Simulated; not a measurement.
Molecular dynamics of AlH$_{5}$OSi

Input file:

```yaml
crystal:
  periodic: [false, false, false]
  atoms:
    - { symbol: Al, position_ang: [0.637739, -0.178754, -0.767301] }
    - { symbol: O, position_ang: [0.40059, -0.157575, 1.126647] }
    - { symbol: Si, position_ang: [-0.236963, -0.270723, 2.709763] }
    - { symbol: H, position_ang: [-1.688224, -0.651897, 2.613262] }
    - { symbol: H, position_ang: [0.517734, -1.314585, 3.482521] }
    - { symbol: H, position_ang: [-0.09843, 1.056793, 3.398613] }
    - { symbol: H, position_ang: [1.558877, 0.170463, 0.677655] }
    - { symbol: H, position_ang: [-0.747526, -0.634422, -1.511859] }
basis:
  gaussian: { orbitals: def2-SVP }
hamiltonian:
  xc: pbe
  dispersion: d4
md:
  timestep: 0.5
  n_steps: 200
  ensemble: nve
  temperature: 100.0
  initial_velocities: maxwell_boltzmann
  seed: 10077
```

Command:

```bash
$ dft run input.yaml --threads 2 --pin off --max-ram 3072MiB --backend cpu --events-out ev --progress --plain --runs-dir out
```

It starts at the highest image of a converged band. Of that band: Neighbouring images differ by up to 2.7 eV, so the band resolves the path poorly. A vibrational analysis at the climbing image gives one clearly imaginary mode, 1298i cm⁻¹: a first-order saddle point.

Output, in part (step lines, the closing report, with atoms numbered from 0):

```
md step     0: t =     0.00 fs  T =   100.0 K  F+E_penalty+E_count = -16585.44620532 eV  E_kin = 0.077556 eV  conserved = -16585.36864932 eV  (25 SCF iters)
md step     1: t =     0.50 fs  T =    97.9 K  F+E_penalty+E_count = -16585.44459018 eV  E_kin = 0.075951 eV  conserved = -16585.36863925 eV  (29 SCF iters)
md step     2: t =     1.00 fs  T =    92.0 K  F+E_penalty+E_count = -16585.43997408 eV  E_kin = 0.071375 eV  conserved = -16585.36859958 eV  (29 SCF iters)
md step     3: t =     1.50 fs  T =    83.1 K  F+E_penalty+E_count = -16585.43300904 eV  E_kin = 0.064474 eV  conserved = -16585.36853464 eV  (29 SCF iters)
md step     4: t =     2.00 fs  T =    72.6 K  F+E_penalty+E_count = -16585.42473637 eV  E_kin = 0.056281 eV  conserved = -16585.36845506 eV  (29 SCF iters)
md step     5: t =     2.50 fs  T =    61.9 K  F+E_penalty+E_count = -16585.41642019 eV  E_kin = 0.048045 eV  conserved = -16585.36837533 eV  (29 SCF iters)
md step     6: t =     3.00 fs  T =    52.9 K  F+E_penalty+E_count = -16585.40932197 eV  E_kin = 0.041011 eV  conserved = -16585.36831078 eV  (22 SCF iters)
md step     7: t =     3.50 fs  T =    46.7 K  F+E_penalty+E_count = -16585.40446055 eV  E_kin = 0.036186 eV  conserved = -16585.36827420 eV  (22 SCF iters)
[... lines left out ...]
Total energy: -16585.58809615 eV, -609.5091204180 hartree
Atom 0 at     0.549650    -0.273962    -1.255696 Å, force     0.000513    -0.003115     0.213804 eV/Å
Atom 1 at     0.803063     0.197921     1.696257 Å, force     0.359074     0.106130     0.031325 eV/Å
Atom 2 at    -0.347144    -0.341609     2.794800 Å, force    -1.891722    -0.198526    -0.984014 eV/Å
Atom 3 at    -1.576294    -0.254062     1.877462 Å, force     0.205477    -0.122476     0.634689 eV/Å
Atom 4 at    -0.115714    -1.775154     3.155238 Å, force     0.100577    -0.072829     0.286032 eV/Å
Atom 5 at    -0.536313     0.548953     3.990661 Å, force     0.200548    -0.034548     0.087844 eV/Å
Atom 6 at     1.614569     0.239178     2.221165 Å, force     0.924986     0.240250    -0.344680 eV/Å
Atom 7 at    -0.804107    -1.251489    -0.921453 Å, force     0.100548     0.085114     0.075000 eV/Å
Dipole moment:     0.191113     0.009026     0.559525 e Å
```

The steps, from the saved trajectory:

```
time (fs)  T (K)  potential energy less start (eV)  conserved less start (meV/atom)
        0    100                             0.000                             0.00
        3     53                             0.037                             0.04
        6     61                             0.030                             0.02
        9     61                             0.030                             0.02
       12     67                             0.026                             0.05
       15    199                            -0.077                             0.02
       18    335                            -0.182                             0.01
       21    520                            -0.326                            -0.08
       24    465                            -0.283                             0.02
       27    434                            -0.260                            -0.07
       30    439                            -0.262                             0.04
       33    555                            -0.353                             0.01
       36    698                            -0.465                            -0.10
       39    621                            -0.404                             0.04
       42    474                            -0.290                             0.02
       45    466                            -0.284                            -0.04
       48    457                            -0.276                             0.11
       51    626                            -0.409                            -0.06
       54    699                            -0.465                            -0.06
       57    610                            -0.395                             0.08
       60    559                            -0.356                            -0.05
       63    466                            -0.284                             0.00
       66    471                            -0.287                             0.09
       69    591                            -0.381                            -0.08
       72    529                            -0.333                            -0.01
       75    445                            -0.267                             0.08
       78    350                            -0.194                            -0.03
       81    267                            -0.130                            -0.02
       84    242                            -0.110                             0.10
       87    296                            -0.152                             0.00
       90    412                            -0.243                            -0.07
       93    423                            -0.250                             0.06
       96    366                            -0.206                             0.00
       99    313                            -0.166                            -0.08
```

All steps were run. The conserved energy stayed within 0.15 meV per atom of its start (net change -0.1 meV per atom), so the integration is sound. The kinetic energy rose, since the run started high on the potential surface and went downhill. It ends in pieces (AlH + H4OSi), so much of that is their flight and rotation, not heat. A run of 0.1 ps of so small a system gives no equilibrium averages. The orbitals stay closed-shell, which can raise the energy where a bond breaks towards radicals; this wasn't checked here.

Between its relaxed ends the band would form O2–H7 and break Al1–H7. These pairs go: O2–H7 1.28 → 0.97 Å, Al1–H7 1.75 → 3.67 Å. In the last frame they stand as after the step (other bonds may differ from the relaxed reactants and products). Also parted: Al1–O2 1.91 → 3.00 Å. It ends as AlH + H4OSi. Pairs count as bonded within 1.25 times the sum of covalent radii (0.12 Å more for H–H).

Last frame:

```xyz
8
Properties=species:S:1:pos:R:3
Al 0.550 -0.274 -1.256
O 0.803 0.198 1.696
Si -0.347 -0.342 2.795
H -1.576 -0.254 1.877
H -0.116 -1.775 3.155
H -0.536 0.549 3.991
H 1.615 0.239 2.221
H -0.804 -1.252 -0.921
```

Time of the run: 100 s on 2 threads of Intel(R) Xeon(R) 6975P-C (Granite Rapids) (shared host), peak memory 0.14 GiB.
